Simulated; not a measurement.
A geometry relaxed with B3LYP-D3(BJ)/def2-TZVP, charge 0, multiplicity 1:

```xyz
10

C     -0.5978     0.0582    -0.0761
H     -2.4974    -0.3227     0.7646
C      0.5978    -0.0582    -0.0707
H      2.3504    -1.1245     0.4312
H     -2.4789    -0.2144    -0.9967
C     -2.0470     0.1994    -0.0826
H      2.4453    -0.2198    -1.0811
C      2.0470    -0.1994    -0.0642
H      2.5212     0.6317     0.4627
H     -2.3407     1.2497    -0.0211
```

Q: Write the SMILES of this molecule.

A: `CC#CC`
